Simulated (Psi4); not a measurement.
# B2PLYP/cc-pVDZ (density fitting for correlation) run of Si2H5Cl (SMILES [SiH3][SiH2]Cl)

Aim: the energy change on altering one bond length of Si2H5Cl at B2PLYP/cc-pVDZ (density fitting for correlation), from 2 runs. 

The results are computed with Psi4 1.11.

2 further runs of the same task are left out: 2 set aside as unsound or not needed.

**1. Starting point**

Si2H5Cl has 8 atoms, charge 0, and is taken as a singlet. SMILES: `[SiH3][SiH2]Cl`. Geometry: relaxed at PBE0-D4/def2-TZVP.

Bond lengths: Si1–Si2 2.338 Å, Si2–Cl3 2.065 Å, Si1–H4 1.488 Å, Si1–H5 1.486 Å, Si1–H6 1.486 Å, Si2–H7 1.485 Å, Si2–H8 1.485 Å. Some angles: Si1–Si2–Cl3 108.7°, Si1–Si2–H7 111.9°, Si1–Si2–H8 111.8°, Cl3–Si2–H7 107.7°, Cl3–Si2–H8 107.7°, Si2–Si1–H4 109.6°, Si2–Si1–H5 109.6°, Si2–Si1–H6 109.6°, H7–Si2–H8 108.8°, H4–Si1–H5 109.3°.

**2. The energy at B2PLYP/cc-pVDZ (density fitting for correlation)**

job.inp reads:

```
memory 2.2 GB

molecule {
  0 1
  Si    -0.706500     0.881800    -0.390300
  Si     0.573400    -0.938800     0.325900
  Cl     2.431600    -0.252900     0.908000
  H     -2.053000     0.410100    -0.813000
  H     -0.034300     1.540700    -1.540000
  H     -0.854500     1.855700     0.722100
  H     -0.041800    -1.622800     1.491400
  H      0.777200    -1.930900    -0.759900
  units angstrom
  symmetry c1
}

set {
  puream true
  e_convergence 1e-09
  d_convergence 1e-08
  scf_type pk
  dft_radial_points 99
  dft_spherical_points 590
  num_frozen_docc 15
}

energy('b2plyp/cc-pVDZ')
```

Started as:

```bash
$ psi4 -n 1 job.inp job.out
```

job.out:

```text
[...]
  Running in c1 symmetry.
[...]
  Nuclear repulsion =  191.508261788930213
[...]
  Multiplicity = 1
[...]
  Nalpha       = 25
  Nbeta        = 25
[...]
    Number of basis functions: 79
[...]
   @RKS iter   1: -1041.67275610274032   -4.08386e-01   2.18065e-03 ADIIS/DIIS
[...]
   @RKS iter  10: -1041.69695846657601   -4.54747e-13   2.97496e-09 DIIS
[...]
    Orbital Energies [Eh]
    ---------------------
    Doubly Occupied:
       1A   -102.909025     2A    -67.286311     3A    -67.250945
       4A     -9.908180     5A     -7.546248     6A     -7.541570
       7A     -7.541567     8A     -5.675835     9A     -5.644671
      10A     -3.930977    11A     -3.928136    12A     -3.927992
      13A     -3.897904    14A     -3.897819    15A     -3.897748
      16A     -0.939833    17A     -0.655353    18A     -0.586713
      19A     -0.450833    20A     -0.448744    21A     -0.416504
      22A     -0.411846    23A     -0.407100    24A     -0.369744
      25A     -0.336895
[...]
  @RKS Final Energy: -1041.69695846657601
   => Energetics <=
    Nuclear Repulsion Energy =            191.5082617889302128
    One-Electron Energy =               -1822.2859327927103550
    Two-Electron Energy =                 623.4092810322373452
    DFT Exchange-Correlation Energy =     -34.3285684950331813
    Empirical Dispersion Energy =           0.0000000000000000
    VV10 Nonlocal Energy =                  0.0000000000000000
    Total Energy =                      -1041.6969584665760067
[...]
 Multipole Moments:
 ------------------------------------------------------------------------------------
     Multipole            Electronic (a.u.)      Nuclear  (a.u.)        Total (a.u.)
 ------------------------------------------------------------------------------------
 L = 1.  Multiply by 2.5417464519 to convert [e a0] to [Debye]
 Dipole X            :          6.8615608           -7.4416977           -0.5801369
 Dipole Y            :         -0.9787256            0.8721677           -0.1065579
 Dipole Z            :          2.6345277           -2.8305720           -0.1960444
 Magnitude           :                                                    0.6215680
[...]
```

It took 18 s on 1 thread of Intel Xeon Platinum 8488C (Sapphire Rapids), shared host; peak memory 1.3 GiB.

**3. The distorted shape, same level**

clh5si2.py reads:

```python
import psi4

psi4.set_memory('2200 MB')
psi4.set_num_threads(1)
psi4.core.set_output_file('clh5si2.out', False)

geom = psi4.geometry("""
Si    -0.614201     0.984421    -0.565162
Si     0.665699    -0.836179     0.151038
Cl     2.523899    -0.150279     0.733138
H     -1.960701     0.512721    -0.987862
H      0.057999     1.643321    -1.714862
H     -0.762201     1.958321     0.547238
H     -0.041800    -1.622800     1.491400
H      0.869499    -1.828279    -0.934762
units angstrom
symmetry c1
no_reorient
no_com
""")

options = {'basis': 'cc-pVDZ', 'puream': True, 'e_convergence': 1e-09, 'd_convergence': 1e-08, 'scf_type': 'pk', 'dft_radial_points': 99, 'dft_spherical_points': 590, 'num_frozen_docc': 15}
psi4.set_options(options)

energy_value = psi4.energy("B2PLYP")
print('E =', round(energy_value, 9))
```

Started as:

```bash
$ python clh5si2.py
```

clh5si2.out:

```text
[...]
  Running in c1 symmetry.
[...]
  Nuclear repulsion =  190.542387111426194
[...]
  Multiplicity = 1
[...]
  Nalpha       = 25
  Nbeta        = 25
[...]
    Number of basis functions: 79
[...]
   @RKS iter   1: -1041.65992468139211   -4.57524e-01   2.19345e-03 ADIIS/DIIS
[...]
   @RKS iter  10: -1041.68478209052819   -4.09273e-12   2.83103e-09 DIIS
[...]
    Orbital Energies [Eh]
    ---------------------
    Doubly Occupied:
       1A   -102.912262     2A    -67.300479     3A    -67.253905
       4A     -9.911342     5A     -7.549433     6A     -7.544734
       7A     -7.544687     8A     -5.686133     9A     -5.647508
      10A     -3.941387    11A     -3.938547    12A     -3.938411
      13A     -3.900800    14A     -3.900632    15A     -3.900560
      16A     -0.942457    17A     -0.653891    18A     -0.580662
      19A     -0.453017    20A     -0.436421    21A     -0.418131
      22A     -0.411851    23A     -0.408504    24A     -0.365018
      25A     -0.336872
[...]
  @RKS Final Energy: -1041.68478209052819
   => Energetics <=
    Nuclear Repulsion Energy =            190.5423871114261942
    One-Electron Energy =               -1820.2083425726887072
    Two-Electron Energy =                 622.2857945966127318
    DFT Exchange-Correlation Energy =     -34.3046212258785204
    Empirical Dispersion Energy =           0.0000000000000000
    VV10 Nonlocal Energy =                  0.0000000000000000
    Total Energy =                      -1041.6847820905281878
[...]
 Multipole Moments:
 ------------------------------------------------------------------------------------
     Multipole            Electronic (a.u.)      Nuclear  (a.u.)        Total (a.u.)
 ------------------------------------------------------------------------------------
 L = 1.  Multiply by 2.5417464519 to convert [e a0] to [Debye]
 Dipole X            :        -79.4992175           78.9717512           -0.5274663
 Dipole Y            :         -0.3693125            0.3475754           -0.0217371
 Dipole Z            :         -9.8752007            9.5747925           -0.3004081
 Magnitude           :                                                    0.6074029
[...]
```

The script printed:

```text
E = -1041.798057837
```

Run time: 20 s. Hardware: 1 thread of Intel Xeon Platinum 8488C (Sapphire Rapids), shared host; peak memory 1.3 GiB.

**4. Results**

Level: B2PLYP/cc-pVDZ (density fitting for correlation), 15 core orbitals frozen.

| quantity | value |
| --- | --- |
| first shape: total energy | -1041.80965 Eh |
| first shape: HOMO energy (SCF part's orbitals) | -9.17 eV |
| first shape: LUMO energy (SCF part's orbitals) | 0.97 eV |
| first shape: HOMO–LUMO gap (SCF part's orbitals) | 10.14 eV |
| distorted shape: total energy | -1041.79806 Eh |
| distorted shape: HOMO energy (SCF part's orbitals) | -9.17 eV |
| distorted shape: LUMO energy (SCF part's orbitals) | 0.94 eV |
| distorted shape: HOMO–LUMO gap (SCF part's orbitals) | 10.10 eV |
| energy change with the Si2–H7 bond stretched from 1.485 to 1.708 Å | 0.315 eV |

**Reading.** With the Si2–H7 bond stretched from 1.485 to 1.708 Å the energy rises by 0.32 eV (7.3 kcal/mol). The first shape isn't relaxed at this level, so the change isn't measured from a minimum.
